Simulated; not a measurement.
Input file:

```yaml
crystal:
  periodic: [false, false, false]
  atoms:
    - {symbol: Al, position_ang: [0.000000, 0.000000, 0.000000]}
    - {symbol: Al, position_ang: [0.000000, 0.000000, 3.983000]}
basis:
  gaussian: {orbitals: cc-pVTZ}
total_charge: 1
magnetization: {spin_polarized: false, initial_magnetization: 3}
hamiltonian: {xc: r2scan}
correlation: {active_space: {window: {electrons: 5, orbitals: 5}}}
scf: {lower_state_search: off}
```

```sh
$ dft run in.yaml --threads 1 --pin off --events-out ev --progress --plain --max-ram 2393MiB
```

Problem. What does the program do with this input?

Solution. Refused. The input was made wrong on purpose (active space on a functional), so the run isn't a sound calculation of what was asked.
```
Error: invalid value for `correlation.active_space`: it starts from restricted Hartree–Fock orbitals; set hamiltonian.xc: hf without magnetization.spin_polarized
```

Time and hardware: a run of the calculation behind this (2 atoms in its input) lasted 0.03 s of wall time on one thread of Arm Neoverse N1. The host was shared, and the program was a development build.
